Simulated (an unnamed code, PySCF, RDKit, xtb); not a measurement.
Dimer: C2H4 (SMILES C=C) (first 6 atoms) with CH2O (SMILES C=O); geometry from B3LYP-D3(BJ)/def2-TZVP, rigid monomers moved along the line of their centres of mass till C2···C7 is 2.96 Å.
(charge 0, multiplicity 1):
```xyz
10

C     -0.64136    -0.46970     0.31486
C      0.20910     0.54510     0.24642
H     -0.35364    -1.42339     0.74033
H     -1.65579    -0.38898    -0.05692
H     -0.07440     1.49796    -0.18426
H      1.22467     0.46002     0.61345
C     -0.18254     0.20853     3.16047
O      0.70978    -0.50571     3.52516
H     -0.02547     1.27997     2.93315
H     -1.21821    -0.15938     3.03263
```

Monomers are frozen at their geometry in the pair; levels with a basis set take the counterpoise correction. Rows marked so take none.

Frozen-core correlation. CBS: X⁻³ extrapolation of the correlation energy, Hartree–Fock from the larger set. Rows in 6-31G* carry no dispersion term and start afresh at each structure (6-31G* with six Cartesian d functions).

The values were computed with the unnamed code; PySCF for 6-31G* rows, the dispersion terms; RDKit for the force fields; xtb for the GFN methods. Values without a source in brackets are computed.

```tsv
level	interaction energy (kJ/mol)
MMFF94	10.6
GFN2-xTB	-5.9
HF/aug-cc-pVDZ	11.3
PBE-D4/def2-TZVPPD	-7.4
B3LYP/6-31G* (no counterpoise)	-0.3
B3LYP-D4/def2-TZVPPD	-4.4
PBE0-D4/def2-TZVPPD	-6.0
wB97M-V/def2-TZVPPD	-4.6
MP2/CBS(aug-cc-pVDZ, aug-cc-pVTZ) + ΔCCSD(T)/aug-cc-pVDZ	[?]
```

Problem. Fill in the missing entries.

Solution. 
- MP2/CBS(aug-cc-pVDZ, aug-cc-pVTZ) + ΔCCSD(T)/aug-cc-pVDZ, interaction energy (kJ/mol): -3.7
